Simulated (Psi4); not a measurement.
# BF2 (SMILES F[B]F) at UPBE/6-311+G(d,p) (sweep point 8)

What is the vertical doublet–quartet gap of BF2 at UPBE/6-311+G** (sweep point 8)? 

The results are computed with Psi4 1.11.

4 further runs of the same task are left out: 4 set aside as unsound or not needed.

### 1 The structure to begin with

The species is BF2 (3 atoms), meant as a doublet with charge 0. SMILES: `F[B]F`. The coordinates come from a PBE0-D4/def2-TZVP relaxation.

Bond lengths: F1–B2 1.306 Å, B2–F3 1.306 Å. Angles: F1–B2–F3 121.1°.

### 2 A single-point energy at UPBE/6-311+G(d,p) (sweep point 8)

The input, input.inp:

```
memory 1600 MB

molecule {
  0 2
  F      0.96961847    -1.97344099     0.30235618
  B      0.52723359     0.45447913     0.34260735
  F     -1.51726111     1.39631863    -0.67009688
  units au
  symmetry c1
}

set {
  basis                6-311+G**
  reference            uks
  puream               true
  scf_type             pk
  dft_radial_points    250
  dft_spherical_points 1202
  maxiter              150
}

energy_value, wavefunction = energy('pbe', return_wfn=True)
```

Launch:

```bash
$ psi4 input.inp input.out -n 1
```

input.out:

```text
[...]
  Running in c1 symmetry.
[...]
  Nuclear repulsion =   55.302284354231006
[...]
  Multiplicity = 2
[...]
  Nalpha       = 12
  Nbeta        = 11
[...]
    Number of basis functions: 66
[...]
   @UKS iter   1:  -224.32706784388478   -3.12514e-01   8.02071e-03 ADIIS/DIIS
[...]
   @UKS iter   9:  -224.40941538802133   -2.07527e-09   8.52326e-08 DIIS
[...]
   @S^2 Observed:                7.519602849E-01
[...]
    Orbital Energies [Eh]
    ---------------------
    Alpha Occupied:
       1A    -24.304379     2A    -24.304365     3A     -6.648333
       4A     -1.174468     5A     -1.149679     6A     -0.548644
       7A     -0.510528     8A     -0.465490     9A     -0.460582
      10A     -0.412422    11A     -0.396245    12A     -0.216674
    Alpha Virtual:
      13A     -0.073407    14A      0.002603    15A      0.021061
      16A      0.024164    17A      0.035432    18A      0.153068
      19A      0.168338    20A      0.204515    21A      0.206140
      22A      0.214716    23A      0.231827    24A      0.237665
      25A      0.294935    26A      0.299753    27A      0.320827
[...]
  @UKS Final Energy:  -224.40941538802133
   => Energetics <=
    Nuclear Repulsion Energy =             55.3022843542310056
    One-Electron Energy =                -420.8485036841031501
    Two-Electron Energy =                 165.8971944072826830
    DFT Exchange-Correlation Energy =     -24.7603904654318718
    Empirical Dispersion Energy =           0.0000000000000000
    VV10 Nonlocal Energy =                  0.0000000000000000
    Total Energy =                       -224.4094153880213298
[...]
 Multipole Moments:
 ------------------------------------------------------------------------------------
     Multipole            Electronic (a.u.)      Nuclear  (a.u.)        Total (a.u.)
 ------------------------------------------------------------------------------------
 L = 1.  Multiply by 2.5417464519 to convert [e a0] to [Debye]
 Dipole X            :          0.2162896           -0.1595680            0.0567216
 Dipole Y            :          0.1689455           -0.1247259            0.0442195
 Dipole Z            :         -0.0000000           -0.0000000           -0.0000000
 Magnitude           :                                                    0.0719215
[...]
```

Wall time 38 s (1 thread of Intel Xeon Platinum 8259CL at 2.50GHz (Skylake/Cascade Lake), shared host); peak memory 1 GiB.

### 3 The quartet

The input, bf2.inp:

```
memory 1600 mb

molecule {
  0 4
  F      0.96961847    -1.97344099     0.30235618
  B      0.52723359     0.45447913     0.34260735
  F     -1.51726111     1.39631863    -0.67009688
  units au
  symmetry c1
}

set globals {
  basis                6-311+G**
  reference            uks
  puream               true
  scf_type             pk
  dft_radial_points    250
  dft_spherical_points 1202
  maxiter              150
}

E = energy('pbe')
print_variables()
```

Launch:

```bash
$ psi4 bf2.inp bf2.out -n 1
```

bf2.out:

```text
[...]
  Running in c1 symmetry.
[...]
  Nuclear repulsion =   55.302284354231006
[...]
  Multiplicity = 4
[...]
  Nalpha       = 13
  Nbeta        = 10
[...]
    Number of basis functions: 66
[...]
   @UKS iter   1:  -224.00860269908787    5.95069e-03   5.27622e-03 ADIIS/DIIS
[...]
   @UKS iter   9:  -224.07129438678638   -3.57483e-09   1.83541e-07 DIIS
[...]
   @S^2 Observed:                3.752943023E+00
[...]
    Orbital Energies [Eh]
    ---------------------
    Alpha Occupied:
       1A    -24.412753     2A    -24.412741     3A     -6.593891
       4A     -1.263874     5A     -1.241254     6A     -0.628714
       7A     -0.581181     8A     -0.560112     9A     -0.530064
      10A     -0.526062    11A     -0.488363    12A     -0.205302
      13A     -0.086387
    Alpha Virtual:
      14A     -0.016952    15A      0.008868    16A      0.024277
      17A      0.024589    18A      0.126739    19A      0.160955
      20A      0.171170    21A      0.178481    22A      0.198266
      23A      0.210672    24A      0.213759    25A      0.269890
[...]
  @UKS Final Energy:  -224.07129438678638
   => Energetics <=
    Nuclear Repulsion Energy =             55.3022843542310056
    One-Electron Energy =                -419.1948615144320343
    Two-Electron Energy =                 164.5130953097392990
    DFT Exchange-Correlation Energy =     -24.6918125363246475
    Empirical Dispersion Energy =           0.0000000000000000
    VV10 Nonlocal Energy =                  0.0000000000000000
    Total Energy =                       -224.0712943867863771
[...]
 Multipole Moments:
 ------------------------------------------------------------------------------------
     Multipole            Electronic (a.u.)      Nuclear  (a.u.)        Total (a.u.)
 ------------------------------------------------------------------------------------
 L = 1.  Multiply by 2.5417464519 to convert [e a0] to [Debye]
 Dipole X            :         -0.4074038           -0.1595680           -0.5669718
 Dipole Y            :         -0.3184491           -0.1247259           -0.4431750
 Dipole Z            :         -0.0000000           -0.0000000           -0.0000000
 Magnitude           :                                                    0.7196257
[...]
```

It took 38 s on 1 thread of Intel Xeon Platinum 8259CL at 2.50GHz (Skylake/Cascade Lake), shared host; peak memory 1 GiB.

### 4 Results

Level: UPBE/6-311+G** (sweep point 8).

```
                                        quantity          value
                           doublet: total energy  -224.40942 Eh
                          doublet: dipole moment         0.18 D
     doublet: HOMO energy (highest over α and β)       -5.90 eV
      doublet: LUMO energy (lowest over α and β)       -3.37 eV
                                   doublet: ⟨S²⟩          0.752
                           quartet: total energy  -224.07129 Eh
                          quartet: dipole moment         1.83 D
     quartet: HOMO energy (highest over α and β)       -2.35 eV
                                   quartet: ⟨S²⟩          3.753
vertical energy of the quartet above the doublet       9.201 eV
```

**Reading.** At this shape the quartet lies 9.20 eV (212 kcal/mol) above the doublet.
